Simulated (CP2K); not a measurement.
# C3H6F2 (1,3-difluoropropane): HF/cc-pVDZ

Aim: the energy change on altering one bond length of C3H6F2 (1,3-difluoropropane) at HF/cc-pVDZ, from 2 runs. 

Program for the calculation: CP2K 2026.2.

### Step 1. The molecule

The species is C3H6F2 (11 atoms), meant as a singlet with charge 0. SMILES: `FCCCF`. Geometry: relaxed at PBE0-D4/def2-TZVP. This is one conformer, not always the lowest.

Bond lengths: F1–C2 1.383 Å, C2–C3 1.509 Å, C3–C4 1.507 Å, C4–F5 1.386 Å, C2–H6 1.096 Å, C2–H7 1.093 Å, C3–H8 1.093 Å, C3–H9 1.095 Å, C4–H10 1.095 Å, C4–H11 1.093 Å. Some angles: F1–C2–C3 109.8°, C2–C3–C4 112.4°, C3–C4–F5 110.3°, F1–C2–H6 107.7°, F1–C2–H7 107.9°, C3–C2–H6 111.1°, C3–C2–H7 111.3°, C2–C3–H8 109.6°, C2–C3–H9 109.3°, C4–C3–H8 109.6°.

### Step 2. The energy at HF/cc-pVDZ

job.inp reads:

```
&FORCE_EVAL
 METHOD QS
 &DFT
  BASIS_SET_FILE_NAME ./cc_pvdz.basis
  POTENTIAL_FILE_NAME POTENTIAL
  &QS
   METHOD GAPW
   EPS_DEFAULT 1.0E-10
  &END QS
  ! real-space grids
  &MGRID
   CUTOFF 280
   REL_CUTOFF 50
   NGRIDS 4
  &END MGRID
  &POISSON
   PERIODIC NONE
   POISSON_SOLVER MULTIPOLE
  &END POISSON
  &SCF
   SCF_GUESS ATOMIC
   EPS_SCF 1.0E-07
   MAX_SCF 100
   ADDED_MOS 10
   &DIAGONALIZATION
    ALGORITHM STANDARD
   &END DIAGONALIZATION
   &MIXING
    METHOD DIRECT_P_MIXING
    ALPHA 0.4
   &END MIXING
  &END SCF
  &XC
   &XC_FUNCTIONAL NONE
   &END XC_FUNCTIONAL
   &HF
    FRACTION 1
    &SCREENING
     EPS_SCHWARZ 1.0E-10
    &END SCREENING
    &MEMORY
     MAX_MEMORY 1050
    &END MEMORY
   &END HF
  &END XC
  &PRINT
   &MOMENTS
    PERIODIC F
    REFERENCE COM
    MAX_MOMENT 1
   &END MOMENTS
   &MO ON
    ENERGIES T
    OCCUPATION_NUMBERS T
    NDIGITS 6
    &EACH
     QS_SCF 0
    &END EACH
    ADD_LAST NUMERIC
   &END MO
   &LOWDIN ON
   &END LOWDIN
   &HIRSHFELD OFF
   &END HIRSHFELD
  &END PRINT
 &END DFT
 ! structure
 &SUBSYS
  ! vacuum box
  &CELL
   ABC 10.9 10.6 9.9
   PERIODIC NONE
  &END CELL
  &COORD
   F      3.480000     6.740800     4.884400
   C      4.729100     6.308800     5.292100
   C      5.069400     5.009300     4.603700
   C      6.411900     4.469900     5.026200
   F      7.420000     5.348300     4.660300
   H      4.699900     6.183400     6.380100
   H      5.452400     7.089900     5.045600
   H      5.056200     5.153800     3.519900
   H      4.306300     4.261900     4.844400
   H      6.470600     4.340000     6.112300
   H      6.617800     3.510100     4.545600
  &END COORD
  &KIND F
   BASIS_SET cc-pVDZ
   POTENTIAL ALL
   LEBEDEV_GRID 194
   RADIAL_GRID 100
  &END KIND
  &KIND C
   BASIS_SET cc-pVDZ
   POTENTIAL ALL
   LEBEDEV_GRID 194
   RADIAL_GRID 100
  &END KIND
  &KIND H
   BASIS_SET cc-pVDZ
   POTENTIAL ALL
   LEBEDEV_GRID 194
   RADIAL_GRID 100
  &END KIND
 &END SUBSYS
&END FORCE_EVAL

&GLOBAL
 PROJECT_NAME job
 RUN_TYPE ENERGY
 PRINT_LEVEL MEDIUM
&END GLOBAL
```

The run is started by

```
$ OMP_NUM_THREADS=1 cp2k.psmp job.inp > job.out
```

Standard output:

```text
CP2K| version string:                                       CP2K version 2026.2
[...]
 GLOBAL| Method name                                                        CP2K
[...]
 GLOBAL| Run type                                                         ENERGY
[...]
 DFT| Spin restricted Kohn-Sham (RKS) calculation                            RKS
 DFT| Multiplicity                                                             1
[...]
 DFT| Charge                                                                   0
[...]
 QS| Method:                                                                GAPW
[...]
 QS| Density cutoff [a.u.]:                                                140.0
[...]
 QS| Relative density cutoff [a.u.]:                                        25.0
[...]
                             - Atoms:                                         11
[...]
                             - Spherical basis functions:                    100
[...]
 Number of electrons:                                                         42
[...]
     1 P_Mix/Diag. 0.40E+00   19.2     0.79881269      -317.3249297599 -3.17E+02
[...]
    17 DIIS/Diag.  0.65E-07    0.9     0.00000009      -315.9810607347 -7.96E-13
  *** SCF run converged in    17 steps ***
[...]
  Overlap energy of the core charge distribution:               0.00000492701387
  Self energy of the core charge distribution:               -304.92786297996633
  Core Hamiltonian energy:                                    -28.31243476379064
  Hartree energy:                                              78.58688516766270
  Exchange-correlation energy:                                  0.00000000000000
  Hartree-Fock Exchange energy:                               -37.94138849290934
[...]
                     Mulliken Population Analysis
 #  Atom  Element  Kind  Atomic population                           Net charge
       1     F        1          9.356397                             -0.356397
       2     C        2          5.674139                              0.325861
       3     C        2          6.149442                             -0.149442
       4     C        2          5.700937                              0.299063
       5     F        1          9.357358                             -0.357358
       6     H        3          0.974510                              0.025490
       7     H        3          0.955065                              0.044935
       8     H        3          0.944725                              0.055275
       9     H        3          0.956800                              0.043200
      10     H        3          0.969863                              0.030137
      11     H        3          0.960763                              0.039237
 # Total charge                             42.000000                  0.000000
[...]
  Dipole moment [Debye]
    X=  0.2778948E+00 Y= -0.1968383E+01 Z=  0.9362407E+00  Total=      2.1973401
 ENERGY| Total FORCE_EVAL ( QS ) energy [hartree]           -315.981060734725702
[...]
```

Wall time 42 s (1 thread of Intel Xeon at 2.50GHz (Skylake/Cascade Lake), shared host); peak memory 0.65 GiB.

### Step 3. The distorted shape, same level

qs.inp reads:

```
&GLOBAL
    PROJECT_NAME qs
    RUN_TYPE ENERGY
    PRINT_LEVEL MEDIUM
&END GLOBAL

&FORCE_EVAL
    METHOD QS
    &DFT
        BASIS_SET_FILE_NAME ./cc_pvdz.basis
        POTENTIAL_FILE_NAME POTENTIAL
        &QS
            METHOD GAPW
            EPS_DEFAULT 1.0E-10
        &END QS
        &MGRID
            CUTOFF 280
            REL_CUTOFF 50
            NGRIDS 4
        &END MGRID
        &POISSON
            PERIODIC NONE
            POISSON_SOLVER MULTIPOLE
        &END POISSON
        # self-consistent field
        &SCF
            SCF_GUESS ATOMIC
            EPS_SCF 1.0E-07
            MAX_SCF 150
            ADDED_MOS 10
            &DIAGONALIZATION
                ALGORITHM STANDARD
            &END DIAGONALIZATION
            &MIXING
                METHOD DIRECT_P_MIXING
                ALPHA 0.4
            &END MIXING
        &END SCF
        &XC
            &XC_FUNCTIONAL NONE
            &END XC_FUNCTIONAL
            # exact exchange
            &HF
                FRACTION 1
                &SCREENING
                    EPS_SCHWARZ 1.0E-10
                &END SCREENING
                &MEMORY
                    MAX_MEMORY 1050
                &END MEMORY
            &END HF
        &END XC
        # extra output
        &PRINT
            &MOMENTS
                PERIODIC F
                REFERENCE COM
                MAX_MOMENT 1
            &END MOMENTS
            &MO ON
                ENERGIES T
                OCCUPATION_NUMBERS T
                NDIGITS 6
                &EACH
                    QS_SCF 0
                &END EACH
                ADD_LAST NUMERIC
            &END MO
            &LOWDIN ON
            &END LOWDIN
            &HIRSHFELD OFF
            &END HIRSHFELD
            &MO_MOLDEN ON
                NDIGITS 8
            &END MO_MOLDEN
        &END PRINT
    &END DFT
    &SUBSYS
        # box in angstrom
        &CELL
            ABC 11 10.8 10
            PERIODIC NONE
        &END CELL
        &COORD
            F      3.504472     6.938283     4.986041
            C      4.753572     6.506283     5.393741
            C      5.144928     5.011817     4.602059
            C      6.487428     4.472417     5.024559
            F      7.495528     5.350817     4.658659
            H      4.724372     6.380883     6.481741
            H      5.476872     7.287383     5.147241
            H      5.131728     5.156317     3.518259
            H      4.381828     4.264417     4.842759
            H      6.546128     4.342517     6.110659
            H      6.693328     3.512617     4.543959
        &END COORD
        &KIND F
            BASIS_SET cc-pVDZ
            POTENTIAL ALL
            LEBEDEV_GRID 194
            RADIAL_GRID 100
        &END KIND
        &KIND C
            BASIS_SET cc-pVDZ
            POTENTIAL ALL
            LEBEDEV_GRID 194
            RADIAL_GRID 100
        &END KIND
        &KIND H
            BASIS_SET cc-pVDZ
            POTENTIAL ALL
            LEBEDEV_GRID 194
            RADIAL_GRID 100
        &END KIND
    &END SUBSYS
&END FORCE_EVAL
```

The run is started by

```
$ OMP_NUM_THREADS=1 cp2k.psmp qs.inp > qs.out
```

Standard output, shortened:

```text
CP2K| version string:                                       CP2K version 2026.2
[...]
 GLOBAL| Method name                                                        CP2K
[...]
 GLOBAL| Run type                                                         ENERGY
[...]
 DFT| Spin restricted Kohn-Sham (RKS) calculation                            RKS
 DFT| Multiplicity                                                             1
[...]
 DFT| Charge                                                                   0
[...]
 QS| Method:                                                                GAPW
[...]
 QS| Density cutoff [a.u.]:                                                140.0
[...]
 QS| Relative density cutoff [a.u.]:                                        25.0
[...]
                             - Atoms:                                         11
[...]
                             - Spherical basis functions:                    100
[...]
 Number of electrons:                                                         42
[...]
     1 P_Mix/Diag. 0.40E+00   16.7     0.79337158      -316.9730442469 -3.17E+02
[...]
    18 DIIS/Diag.  0.25E-07    1.2     0.00000001      -315.9605262589 -1.71E-13
  *** SCF run converged in    18 steps ***
[...]
  Overlap energy of the core charge distribution:               0.00000483421847
  Self energy of the core charge distribution:               -304.92786297996633
  Core Hamiltonian energy:                                    -28.57815209687888
  Hartree energy:                                              78.83152175113091
  Exchange-correlation energy:                                  0.00000000000000
  Hartree-Fock Exchange energy:                               -37.85010351079734
[...]
                     Mulliken Population Analysis
 #  Atom  Element  Kind  Atomic population                           Net charge
       1     F        1          9.347992                             -0.347992
       2     C        2          5.713750                              0.286250
       3     C        2          6.171696                             -0.171696
       4     C        2          5.685740                              0.314260
[...]
  Dipole moment [Debye]
    X=  0.2449764E+00 Y= -0.1920993E+01 Z=  0.9661173E+00  Total=      2.1641648
 ENERGY| Total FORCE_EVAL ( QS ) energy [hartree]           -315.960526258900188
[...]
```

Run time: 46 s. Hardware: 1 thread of Intel Xeon at 2.50GHz (Skylake/Cascade Lake), shared host; peak memory 0.72 GiB.

### Step 4. Summary of results

At HF/cc-pVDZ:

```
                                                         quantity          value
                                        first shape: total energy  -315.98106 Eh
                                       first shape: dipole moment         2.20 D
                                         first shape: HOMO energy      -13.33 eV
                                         first shape: LUMO energy        4.79 eV
                                       first shape: HOMO–LUMO gap       18.12 eV
                                    distorted shape: total energy  -315.96053 Eh
                                   distorted shape: dipole moment         2.16 D
                                     distorted shape: HOMO energy      -12.39 eV
                                     distorted shape: LUMO energy        4.77 eV
                                   distorted shape: HOMO–LUMO gap       17.17 eV
energy change with the C2–C3 bond stretched from 1.509 to 1.736 Å       0.559 eV
```

With the C2–C3 bond stretched from 1.509 to 1.736 Å the energy rises by 0.56 eV (53.9 kJ/mol). The first shape isn't relaxed at this level, so the change isn't measured from a minimum.
